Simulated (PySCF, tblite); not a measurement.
# C₂F₄: changes of charge

Aim: compute the changes of charge of C₂F₄ (`FC(F)=C(F)F`).

Computed with tblite 0.8.0 and PySCF 2.14.0 and routines of our own; the level stands in each step. Atoms count from 0.

### Step 1. The starting structure

6 atoms, charge 0, multiplicity 1; geometry from: start built from the parent or by distance geometry.

### Step 2. Relaxing the molecule with GFN2-xTB

What the job is given:

```
{"job": {"kind": "relax", "xc": "GFN2-xTB", "basis": "xTB"}, "charge": 0, "multiplicity": 1}
F     -1.228400    -0.003600     1.239100
C     -0.693100    -0.014900    -0.036100
F     -1.433500    -0.097200    -1.129400
C      0.644100     0.035000    -0.061700
F      1.370100     0.000100    -1.174500
F      1.347000     0.084500     1.119500
```

Run with:

```sh
$ OMP_NUM_THREADS=1 python redox_run.py task.json out
```

This one command runs all jobs of the session in turn.

The log of the run:

```text
step      E/eV     max force
  0    -629.84798    2.168
  1    -629.99297    1.199
  2    -630.06071    0.820
  3    -630.08650    0.723
  4    -630.11807    0.634
  5    -630.13042    0.385
  6    -630.13341    0.156
  7    -630.13447    0.132
  8    -630.13629    0.179
  9    -630.13721    0.153
 10    -630.13801    0.110
 11    -630.13890    0.136
 12    -630.14006    0.134
 13    -630.14079    0.078
 14    -630.14097    0.030
 15    -630.14099    0.006
```

The steps of the relaxation:

| step | energy from step 0 (eV) | largest force (eV/Å) |
| --- | --- | --- |
| 0 | 0.0000 | 2.1682 |
| 1 | -0.1450 | 1.1993 |
| 2 | -0.2127 | 0.8202 |
| 3 | -0.2385 | 0.7229 |
| 4 | -0.2701 | 0.6336 |
| 5 | -0.2824 | 0.3855 |
| 6 | -0.2854 | 0.1560 |
| 7 | -0.2865 | 0.1318 |
| 8 | -0.2883 | 0.1790 |
| 9 | -0.2892 | 0.1535 |
| 10 | -0.2900 | 0.1104 |
| 11 | -0.2909 | 0.1363 |
| 12 | -0.2921 | 0.1336 |
| 13 | -0.2928 | 0.0779 |
| 14 | -0.2930 | 0.0300 |
| 15 | -0.2930 | 0.0061 |

Close pairs (by a distance rule), those that changed most:

| bond | before (Å) | after (Å) | change (Å) |
| --- | --- | --- | --- |
| F0–C1 | 1.383 | 1.320 | -0.063 |
| C3–F5 | 1.375 | 1.320 | -0.055 |
| C1–C3 | 1.338 | 1.329 | -0.010 |
| C3–F4 | 1.329 | 1.320 | -0.009 |
| C1–F2 | 1.323 | 1.320 | -0.003 |

The final coordinates are the input of the step that follows.

### Step 3. Harmonic vibrations with GFN2-xTB

What the job is given:

```
{"job": {"kind": "ir", "xc": "GFN2-xTB", "basis": "xTB"}, "charge": 0, "multiplicity": 1}
F     -1.363309    -0.006392     1.134386
C     -0.662680    -0.022272     0.015335
F     -1.432531    -0.089391    -1.055204
C      0.664536     0.023711    -0.029532
F      1.365108     0.007760    -1.148571
F      1.435122     0.090565     1.040438
```

The log of the run:

```text
mode    cm-1     km/mol
  1     169.1      8.46
  2     185.8      0.00
  3     352.2      0.00
  4     395.8      0.00
  5     414.4     48.22
  6     481.2     12.02
  7     506.1      0.00
  8     769.3      0.00
  9    1125.0    444.23
 10    1223.8      0.00
 11    1250.4    451.32
 12    1821.7      0.00
ZPE 52.006  H(298)-E 69.170  G(298)-E -21.984 kJ/mol  S 305.73 J/(mol K)
```

Which atoms move in the most intense modes:

| cm⁻¹ | km/mol | atoms |
| --- | --- | --- |
| 169 | 8.5 | F4 23 %, F5 23 %, F2 23 %, F0 23 % |
| 414 | 48.2 | C3 38 %, C1 38 % |
| 481 | 12.0 | F5 21 %, F4 21 %, F0 21 %, F2 21 % |
| 1125 | 444.2 | C1 29 %, C3 29 %, F4 10 %, F0 10 % |
| 1250 | 451.3 | C3 34 %, C1 34 % |

### Step 4. Geometry optimisation at PBE0-D3(BJ)/def2-SVP

The job, as its differences from that of step 3:

```diff
@@ -1,2 +1,2 @@
-{"job": {"kind": "ir", "xc": "GFN2-xTB", "basis": "xTB"}, "charge": 0, "multiplicity": 1}
+{"job": {"xc": "PBE0", "basis": "def2-SVP", "d3": "d3bj", "grid": 1, "kind": "geom"}, "charge": 0, "multiplicity": 1}
 F     -1.363309    -0.006392     1.134386
```

The log of the run:

```text
step   0  E = -474.69403416  max force = 0.016515
step   1  E = -474.69425968  max force = 0.006013
step   2  E = -474.69476730  max force = 0.001213
step   3  E = -474.69477582  max force = 0.000976
step   4  E = -474.69478467  max force = 0.000627
step   5  E = -474.69479623  max force = 0.000387
optimisation converged
```

It took 12 s on 1 thread of Arm Neoverse V1, shared host.

Step by step:

| step | energy from step 0 (eV) | largest force component (eV/Å) |
| --- | --- | --- |
| 0 | 0.0000 | 0.8492 |
| 1 | -0.0061 | 0.3092 |
| 2 | -0.0199 | 0.0624 |
| 3 | -0.0202 | 0.0502 |
| 4 | -0.0204 | 0.0322 |
| 5 | -0.0207 | 0.0199 |

Close pairs (by a distance rule), those that changed most:

| bond | before (Å) | after (Å) | change (Å) |
| --- | --- | --- | --- |
| C3–F4 | 1.320 | 1.309 | -0.011 |
| C1–F2 | 1.320 | 1.309 | -0.011 |
| F0–C1 | 1.320 | 1.309 | -0.011 |
| C3–F5 | 1.320 | 1.309 | -0.011 |
| C1–C3 | 1.329 | 1.330 | +0.001 |

The end geometry stands in the next job.

| at the end point | value |
| --- | --- |
| point group (found at 0.08 Å tolerance) | D2h |
| rotational constants (GHz, main isotopes) | 5.538, 3.251, 2.048 |
| dipole moment (D) | 0.00 |

### Step 5. Harmonic vibrations (C₂F₄): PBE0-D3(BJ)/def2-SVP

What the job is given:

```
{"job": {"xc": "PBE0", "basis": "def2-SVP", "d3": "d3bj", "grid": 2, "kind": "hessian"}, "charge": 0, "multiplicity": 1}
F     -1.353086    -0.002969     1.121359
C     -0.662431    -0.026806     0.009655
F     -1.403429    -0.110061    -1.066059
C      0.665522     0.028120    -0.023956
F      1.354196     0.004216    -1.136731
F      1.405474     0.111481     1.052584
```

The log of the run:

```text
coarse grid: 6520 points
cycle   1  E = -474.5139698135  dE =  1.129e+00  |g| = 8.419e-01  |ddm| = 2.792e+00
cycle   2  E = -474.3729684579  dE =  1.410e-01  |g| = 1.254e+00  |ddm| = 1.480e+00
cycle   3  E = -474.6321900518  dE = -2.592e-01  |g| = 5.130e-02  |ddm| = 9.272e-01
cycle   4  E = -474.6325898769  dE = -3.998e-04  |g| = 7.659e-03  |ddm| = 2.833e-02
cycle   5  E = -474.6325986965  dE = -8.820e-06  |g| = 1.747e-03  |ddm| = 6.493e-03
final grid: 68832 points
cycle   6  E = -474.6948683448  dE = -1.957e-05  |g| = 5.989e-03  |ddm| = 1.422e-02
cycle   7  E = -474.6948619314  dE =  6.413e-06  |g| = 8.730e-03  |ddm| = 9.921e-03
cycle   8  E = -474.6948750110  dE = -1.308e-05  |g| = 3.456e-04  |ddm| = 5.964e-03
cycle   9  E = -474.6948750346  dE = -2.359e-08  |g| = 5.611e-05  |ddm| = 3.576e-04
cycle  10  E = -474.6948750348  dE = -2.312e-10  |g| = 4.126e-05  |ddm| = 8.167e-05
cycle  11  E = -474.6948750352  dE = -4.063e-10  |g| = 5.180e-06  |ddm| = 4.442e-05
cycle  12  E = -474.6948750352  dE = -3.638e-12  |g| = 3.289e-07  |ddm| = 5.070e-06
converged SCF energy = -474.6948750352

mode    cm-1
  1     201.8
  2     208.1
  3     405.3
  4     431.1
  5     549.4
  6     560.6
  7     569.3
  8     824.6
  9    1237.9
 10    1409.6
 11    1419.4
 12    1963.8
ZPE 58.502  H(298)-E 74.567  G(298)-E -14.474 kJ/mol  S 298.65 J/(mol K)
```

Wall time 1.8 min (1 thread of Arm Neoverse V1, shared host); peak memory 1.3 GiB.

Zero-point energy 58.50 kJ/mol (xTB gave 52.01).

### Step 6. Single point (C₂F₄): wB97X-D3(BJ)/ma-def2-TZVP

Geometry: PBE0-D3(BJ)/def2-SVP.

What the job is given:

```
{"job": {"kind": "sp", "xc": "wB97X", "basis": "ma-def2-TZVP", "d3": "d3bj", "grid": 2}, "charge": 0, "multiplicity": 1}
F     -1.353086    -0.002969     1.121359
C     -0.662431    -0.026806     0.009655
F     -1.403429    -0.110061    -1.066059
C      0.665522     0.028120    -0.023956
F      1.354196     0.004216    -1.136731
F      1.405474     0.111481     1.052584
```

The log of the run:

```text
coarse grid: 6520 points
cycle   1  E = -475.6136415739  dE =  1.297e+00  |g| = 9.544e-01  |ddm| = 2.038e+00
cycle   2  E = -475.6049621290  dE =  8.679e-03  |g| = 1.073e+00  |ddm| = 9.377e-01
cycle   3  E = -475.7691776152  dE = -1.642e-01  |g| = 7.493e-02  |ddm| = 4.307e-01
cycle   4  E = -475.7699588434  dE = -7.812e-04  |g| = 1.572e-02  |ddm| = 4.814e-02
cycle   5  E = -475.7700204486  dE = -6.161e-05  |g| = 2.290e-03  |ddm| = 1.782e-02
cycle   6  E = -475.7700223750  dE = -1.926e-06  |g| = 4.569e-04  |ddm| = 3.883e-03
final grid: 68832 points
cycle   7  E = -475.7787945050  dE = -6.790e-05  |g| = 8.810e-03  |ddm| = 2.573e-02
cycle   8  E = -475.7787933554  dE =  1.150e-06  |g| = 9.019e-03  |ddm| = 6.455e-03
cycle   9  E = -475.7788035267  dE = -1.017e-05  |g| = 4.922e-04  |ddm| = 3.226e-03
cycle  10  E = -475.7788035666  dE = -3.988e-08  |g| = 1.033e-04  |ddm| = 3.577e-04
cycle  11  E = -475.7788035689  dE = -2.314e-09  |g| = 9.027e-06  |ddm| = 7.870e-05
converged SCF energy = -475.7788035689
```

Run time: 6.8 s. Hardware: 1 thread of Arm Neoverse V1, shared host; peak memory 0.65 GiB.

### Step 7. Single point (C₂F₄+ (doublet)): wB97X-D3(BJ)/ma-def2-TZVP

Geometry: PBE0-D3(BJ)/def2-SVP, that of another charge or spin state.

What the job is given:

```
{"job": {"kind": "sp", "xc": "wB97X", "basis": "ma-def2-TZVP", "d3": "d3bj", "grid": 2}, "charge": 1, "multiplicity": 2}
F     -1.353086    -0.002969     1.121359
C     -0.662431    -0.026806     0.009655
F     -1.403429    -0.110061    -1.066059
C      0.665522     0.028120    -0.023956
F      1.354196     0.004216    -1.136731
F      1.405474     0.111481     1.052584
```

The log of the run:

```text
final grid: 68832 points
cycle   1  E = -475.3911035869  dE = -2.860e-02  |g| = 1.644e-01  |ddm| = 3.501e-01
cycle   2  E = -475.3934724071  dE = -2.369e-03  |g| = 1.533e-01  |ddm| = 1.668e-01
cycle   3  E = -475.4009330808  dE = -7.461e-03  |g| = 3.285e-02  |ddm| = 7.508e-02
cycle   4  E = -475.4011932776  dE = -2.602e-04  |g| = 2.584e-03  |ddm| = 1.186e-02
cycle   5  E = -475.4012007613  dE = -7.484e-06  |g| = 6.102e-04  |ddm| = 3.933e-03
cycle   6  E = -475.4012015352  dE = -7.739e-07  |g| = 2.605e-04  |ddm| = 9.355e-04
cycle   7  E = -475.4012016605  dE = -1.253e-07  |g| = 6.348e-05  |ddm| = 4.908e-04
cycle   8  E = -475.4012016667  dE = -6.235e-09  |g| = 3.267e-05  |ddm| = 1.162e-04
converged SCF energy = -475.4012016667
```

Run time: 12 s. Hardware: 1 thread of Arm Neoverse V1, shared host; peak memory 0.75 GiB.

### Step 8. Optimising the geometry with GFN2-xTB

This step treats C2F4+ (doublet), labelled `F[C](F)C(F)=[F+]` (the label fixes atoms and charge, not where charge and spin sit).

What the job is given:

```
{"job": {"kind": "relax", "xc": "GFN2-xTB", "basis": "xTB"}, "charge": 1, "multiplicity": 2}
F     -1.336800    -0.009100     1.116100
C     -0.673200    -0.018200    -0.013400
F     -1.386000    -0.117700    -1.062900
C      0.663000     0.042700    -0.044600
F      1.351000     0.000400    -1.125400
F      1.394500     0.109800     1.043800
```

The log of the run:

```text
step      E/eV     max force
  0    -613.64533    4.584
  1    -613.74200    2.528
  2    -613.82460    0.220
  3    -613.82677    0.181
  4    -613.83048    0.226
  5    -613.83179    0.157
  6    -613.83211    0.048
  7    -613.83217    0.024
  8    -613.83220    0.032
  9    -613.83223    0.017
 10    -613.83224    0.011
 11    -613.83224    0.013
 12    -613.83225    0.020
 13    -613.83226    0.016
 14    -613.83227    0.008
```

Step by step:

| step | energy from step 0 (eV) | largest force (eV/Å) |
| --- | --- | --- |
| 0 | 0.0000 | 4.5838 |
| 1 | -0.0967 | 2.5278 |
| 2 | -0.1793 | 0.2197 |
| 3 | -0.1814 | 0.1811 |
| 4 | -0.1852 | 0.2259 |
| 5 | -0.1865 | 0.1572 |
| 6 | -0.1868 | 0.0483 |
| 7 | -0.1868 | 0.0236 |
| 8 | -0.1869 | 0.0318 |
| 9 | -0.1869 | 0.0175 |
| 10 | -0.1869 | 0.0112 |
| 11 | -0.1869 | 0.0126 |
| 12 | -0.1869 | 0.0195 |
| 13 | -0.1869 | 0.0157 |
| 14 | -0.1869 | 0.0079 |

Distances of close pairs at the start and the end, largest changes first:

| bond | before (Å) | after (Å) | change (Å) |
| --- | --- | --- | --- |
| C1–C3 | 1.338 | 1.419 | +0.081 |
| C3–F5 | 1.313 | 1.275 | -0.038 |
| F0–C1 | 1.310 | 1.275 | -0.035 |
| C3–F4 | 1.282 | 1.275 | -0.007 |
| C1–F2 | 1.273 | 1.275 | +0.002 |

The end geometry stands in the next job.

### Step 9. Vibrational analysis with GFN2-xTB

What the job is given:

```
{"job": {"kind": "ir", "xc": "GFN2-xTB", "basis": "xTB"}, "charge": 1, "multiplicity": 2}
F     -1.358612    -0.004706     1.097240
C     -0.706236    -0.030305     0.002238
F     -1.408166    -0.112793    -1.058647
C      0.710532     0.031592    -0.031971
F      1.364971     0.007846    -1.125678
F      1.410001     0.116328     1.030522
```

The log of the run:

```text
mode    cm-1     km/mol
  1     134.9      0.00
  2     167.8      9.96
  3     365.7      0.01
  4     383.0     47.28
  5     501.0      0.00
  6     525.1     28.61
  7     550.3      0.00
  8     790.3      0.00
  9    1200.7    323.00
 10    1390.9      0.00
 11    1415.1    462.67
 12    1539.5      0.01
ZPE 53.619  H(298)-E 70.595  G(298)-E -22.221 kJ/mol  S 311.31 J/(mol K)
```

The strongest bands and the atoms that carry them (share of the mass-weighted mode):

| cm⁻¹ | km/mol | atoms |
| --- | --- | --- |
| 168 | 10.0 | F5 23 %, F0 23 %, F4 23 %, F2 23 % |
| 383 | 47.3 | C1 38 %, C3 38 % |
| 525 | 28.6 | F2 20 %, F4 20 %, F0 20 %, F5 20 % |
| 1201 | 323.0 | C3 27 %, C1 27 %, F5 11 %, F0 11 % |
| 1415 | 462.7 | C1 34 %, C3 34 % |

### Step 10. Geometry optimisation at PBE0-D3(BJ)/def2-SVP

This step treats C2F4+ (doublet), labelled `F[C](F)C(F)=[F+]` (the label fixes atoms and charge, not where charge and spin sit).

The job, as its differences from that of step 9:

```diff
@@ -1,2 +1,2 @@
-{"job": {"kind": "ir", "xc": "GFN2-xTB", "basis": "xTB"}, "charge": 1, "multiplicity": 2}
+{"job": {"xc": "PBE0", "basis": "def2-SVP", "d3": "d3bj", "grid": 1, "kind": "geom"}, "charge": 1, "multiplicity": 2}
 F     -1.358612    -0.004706     1.097240
```

The log of the run:

```text
step   0  E = -474.33962856  max force = 0.032174
step   1  E = -474.32211622  max force = 0.083906
step   2  E = -474.33287060  max force = 0.073120
step   3  E = -474.34149435  max force = 0.014833
step   4  E = -474.34098567  max force = 0.017459
step   5  E = -474.34227274  max force = 0.002734
step   6  E = -474.34228874  max force = 0.000491
step   7  E = -474.34228925  max force = 0.000336
optimisation converged
```

Wall time 26 s (1 thread of Arm Neoverse V1, shared host).

Along the way: (the energy doesn't fall at every step)

| step | energy from step 0 (eV) | largest force component (eV/Å) |
| --- | --- | --- |
| 0 | 0.0000 | 1.6545 |
| 1 | 0.4765 | 4.3146 |
| 2 | 0.1839 | 3.7600 |
| 3 | -0.0508 | 0.7627 |
| 4 | -0.0369 | 0.8978 |
| 5 | -0.0720 | 0.1406 |
| 6 | -0.0724 | 0.0252 |
| 7 | -0.0724 | 0.0173 |

Close pairs (by a distance rule), those that changed most:

| bond | before (Å) | after (Å) | change (Å) |
| --- | --- | --- | --- |
| C3–F4 | 1.275 | 1.256 | -0.019 |
| F0–C1 | 1.275 | 1.256 | -0.019 |
| C3–F5 | 1.275 | 1.256 | -0.019 |
| C1–F2 | 1.275 | 1.256 | -0.019 |
| C1–C3 | 1.419 | 1.419 | +0.001 |

The end geometry stands in the next job.

| at the end point | value |
| --- | --- |
| point group (found at 0.08 Å tolerance) | D2h |
| rotational constants (GHz, main isotopes) | 5.692, 3.358, 2.112 |
| ⟨S²⟩ | 0.751 |

### Step 11. Harmonic vibrations (C2F4+ (doublet), F[C](F)C(F)=[F+]): PBE0-D3(BJ)/def2-SVP

What the job is given:

```
{"job": {"xc": "PBE0", "basis": "def2-SVP", "d3": "d3bj", "grid": 2, "kind": "hessian"}, "charge": 1, "multiplicity": 2}
F      1.497378     0.124009     0.843811
C      0.259971     0.037895     0.645763
F     -0.510872     0.018751     1.637426
C     -0.256271    -0.035158    -0.674305
F     -1.493398    -0.121238    -0.873404
F      0.515399    -0.016294    -1.665484
```

The log of the run:

```text
coarse grid: 6520 points
cycle   1  E = -474.0954758030  dE =  1.788e+00  |g| = 6.988e-01  |ddm| = 2.004e+00
cycle   2  E = -473.8194363293  dE =  2.760e-01  |g| = 1.174e+00  |ddm| = 1.188e+00
cycle   3  E = -474.2832192590  dE = -4.638e-01  |g| = 7.345e-02  |ddm| = 7.431e-01
cycle   4  E = -474.2847819215  dE = -1.563e-03  |g| = 1.196e-02  |ddm| = 5.275e-02
cycle   5  E = -474.2848325906  dE = -5.067e-05  |g| = 1.224e-03  |ddm| = 1.081e-02
cycle   6  E = -474.2848332092  dE = -6.185e-07  |g| = 2.954e-04  |ddm| = 1.276e-03
final grid: 68832 points
cycle   7  E = -474.3423110870  dE = -1.246e-05  |g| = 2.004e-03  |ddm| = 6.707e-03
cycle   8  E = -474.3423094350  dE =  1.652e-06  |g| = 3.004e-03  |ddm| = 2.985e-03
cycle   9  E = -474.3423124755  dE = -3.040e-06  |g| = 1.476e-04  |ddm| = 1.850e-03
cycle  10  E = -474.3423124824  dE = -6.880e-09  |g| = 4.517e-05  |ddm| = 1.209e-04
cycle  11  E = -474.3423124831  dE = -7.331e-10  |g| = 3.209e-05  |ddm| = 5.353e-05
cycle  12  E = -474.3423124835  dE = -3.643e-10  |g| = 7.016e-06  |ddm| = 2.495e-05
cycle  13  E = -474.3423124835  dE = -3.445e-11  |g| = 1.598e-06  |ddm| = 9.074e-06
converged SCF energy = -474.3423124835

mode    cm-1
  1     144.7
  2     213.0
  3     414.3
  4     443.3
  5     546.8
  6     600.5
  7     617.8
  8     863.3
  9    1334.8
 10    1626.6
 11    1628.7
 12    1781.9
ZPE 61.103  H(298)-E 77.161  G(298)-E -13.799 kJ/mol  S 305.08 J/(mol K)
```

Wall time 2.1 min (1 thread of Arm Neoverse V1, shared host); peak memory 1.4 GiB.

Zero-point energy 61.10 kJ/mol (xTB gave 53.62).

### Step 12. Single point (C2F4): wB97X-D3(BJ)/ma-def2-TZVP

Geometry: PBE0-D3(BJ)/def2-SVP, that of another charge or spin state.

What the job is given:

```
{"job": {"kind": "sp", "xc": "wB97X", "basis": "ma-def2-TZVP", "d3": "d3bj", "grid": 2}, "charge": 0, "multiplicity": 1}
F      1.497378     0.124009     0.843811
C      0.259971     0.037895     0.645763
F     -0.510872     0.018751     1.637426
C     -0.256271    -0.035158    -0.674305
F     -1.493398    -0.121238    -0.873404
F      0.515399    -0.016294    -1.665484
```

The log of the run:

```text
coarse grid: 6520 points
cycle   1  E = -475.6115048208  dE =  1.570e+00  |g| = 9.092e-01  |ddm| = 2.091e+00
cycle   2  E = -475.6221692416  dE = -1.066e-02  |g| = 9.522e-01  |ddm| = 8.545e-01
cycle   3  E = -475.7472110243  dE = -1.250e-01  |g| = 7.048e-02  |ddm| = 3.776e-01
cycle   4  E = -475.7479005878  dE = -6.896e-04  |g| = 1.470e-02  |ddm| = 4.588e-02
cycle   5  E = -475.7479547671  dE = -5.418e-05  |g| = 2.162e-03  |ddm| = 1.690e-02
cycle   6  E = -475.7479563219  dE = -1.555e-06  |g| = 3.979e-04  |ddm| = 3.432e-03
final grid: 68832 points
cycle   7  E = -475.7522065414  dE = -6.218e-05  |g| = 1.074e-02  |ddm| = 2.605e-02
cycle   8  E = -475.7522057561  dE =  7.853e-07  |g| = 1.085e-02  |ddm| = 7.913e-03
cycle   9  E = -475.7522202066  dE = -1.445e-05  |g| = 4.302e-04  |ddm| = 3.782e-03
cycle  10  E = -475.7522202431  dE = -3.658e-08  |g| = 1.186e-04  |ddm| = 3.713e-04
cycle  11  E = -475.7522202468  dE = -3.610e-09  |g| = 1.435e-05  |ddm| = 1.023e-04
converged SCF energy = -475.7522202468
```

It took 9.4 s on 1 thread of Arm Neoverse V1, shared host; peak memory 0.66 GiB.

### Step 13. Single point (C2F4+ (doublet), F[C](F)C(F)=[F+]): wB97X-D3(BJ)/ma-def2-TZVP

Geometry: PBE0-D3(BJ)/def2-SVP.

What the job is given:

```
{"job": {"kind": "sp", "xc": "wB97X", "basis": "ma-def2-TZVP", "d3": "d3bj", "grid": 2}, "charge": 1, "multiplicity": 2}
F      1.497378     0.124009     0.843811
C      0.259971     0.037895     0.645763
F     -0.510872     0.018751     1.637426
C     -0.256271    -0.035158    -0.674305
F     -1.493398    -0.121238    -0.873404
F      0.515399    -0.016294    -1.665484
```

The log of the run:

```text
final grid: 68832 points
cycle   1  E = -475.4093348848  dE = -2.911e-02  |g| = 1.526e-01  |ddm| = 3.337e-01
cycle   2  E = -475.4127945826  dE = -3.460e-03  |g| = 1.224e-01  |ddm| = 1.438e-01
cycle   3  E = -475.4174258894  dE = -4.631e-03  |g| = 3.046e-02  |ddm| = 6.246e-02
cycle   4  E = -475.4176487884  dE = -2.229e-04  |g| = 2.231e-03  |ddm| = 1.080e-02
cycle   5  E = -475.4176536105  dE = -4.822e-06  |g| = 4.729e-04  |ddm| = 3.386e-03
cycle   6  E = -475.4176540034  dE = -3.929e-07  |g| = 1.785e-04  |ddm| = 7.311e-04
cycle   7  E = -475.4176540588  dE = -5.534e-08  |g| = 4.723e-05  |ddm| = 3.058e-04
cycle   8  E = -475.4176540618  dE = -3.011e-09  |g| = 2.416e-05  |ddm| = 7.481e-05
converged SCF energy = -475.4176540618
```

Wall time 16 s (1 thread of Arm Neoverse V1, shared host); peak memory 0.72 GiB.

### Step 14. Single point (C₂F₄): wB97X-D3(BJ)/ma-def2-TZVP in N,N-dimethylformamide

Geometry: PBE0-D3(BJ)/def2-SVP.

What the job is given:

```
{"job": {"kind": "sp", "xc": "wB97X", "basis": "ma-def2-TZVP", "d3": "d3bj", "grid": 2, "solvent": "N,N-dimethylformamide"}, "charge": 0, "multiplicity": 1}
F     -1.353086    -0.002969     1.121359
C     -0.662431    -0.026806     0.009655
F     -1.403429    -0.110061    -1.066059
C      0.665522     0.028120    -0.023956
F      1.354196     0.004216    -1.136731
F      1.405474     0.111481     1.052584
```

The log of the run:

```text
final grid: 68832 points
cycle   1  E = -475.7802247131  dE = -7.012e-05  |g| = 9.000e-03  |ddm| = 8.367e-02
cycle   2  E = -475.7802287871  dE = -4.074e-06  |g| = 9.014e-03  |ddm| = 1.822e-02
cycle   3  E = -475.7802404314  dE = -1.164e-05  |g| = 9.444e-04  |ddm| = 4.035e-03
cycle   4  E = -475.7802406654  dE = -2.341e-07  |g| = 2.608e-04  |ddm| = 1.884e-03
cycle   5  E = -475.7802407124  dE = -4.699e-08  |g| = 3.524e-05  |ddm| = 1.181e-03
cycle   6  E = -475.7802407134  dE = -9.978e-10  |g| = 7.275e-06  |ddm| = 1.121e-04
converged SCF energy = -475.7802407134
```

It took 6.5 s on 1 thread of Arm Neoverse V1, shared host; peak memory 0.72 GiB.

### Step 15. Single point (C₂F₄+ (doublet), F[C](F)C(F)=[F+]): wB97X-D3(BJ)/ma-def2-TZVP in N,N-dimethylformamide

Geometry: PBE0-D3(BJ)/def2-SVP.

What the job is given:

```
{"job": {"kind": "sp", "xc": "wB97X", "basis": "ma-def2-TZVP", "d3": "d3bj", "grid": 2, "solvent": "N,N-dimethylformamide"}, "charge": 1, "multiplicity": 2}
F      1.497378     0.124009     0.843811
C      0.259971     0.037895     0.645763
F     -0.510872     0.018751     1.637426
C     -0.256271    -0.035158    -0.674305
F     -1.493398    -0.121238    -0.873404
F      0.515399    -0.016294    -1.665484
```

The log of the run:

```text
final grid: 68832 points
cycle   1  E = -475.5203083404  dE = -5.702e-04  |g| = 2.299e-02  |ddm| = 1.256e-01
cycle   2  E = -475.5203122155  dE = -3.875e-06  |g| = 2.469e-02  |ddm| = 2.908e-02
cycle   3  E = -475.5204849897  dE = -1.728e-04  |g| = 1.952e-03  |ddm| = 9.770e-03
cycle   4  E = -475.5204868062  dE = -1.816e-06  |g| = 5.661e-04  |ddm| = 2.440e-03
cycle   5  E = -475.5204872588  dE = -4.526e-07  |g| = 1.383e-04  |ddm| = 1.588e-03
cycle   6  E = -475.5204872961  dE = -3.727e-08  |g| = 3.691e-05  |ddm| = 2.985e-04
cycle   7  E = -475.5204872981  dE = -2.062e-09  |g| = 7.404e-06  |ddm| = 6.836e-05
converged SCF energy = -475.5204872981
```

Wall time 11 s (1 thread of Arm Neoverse V1, shared host); peak memory 0.73 GiB.

[end of part 1 of 2]
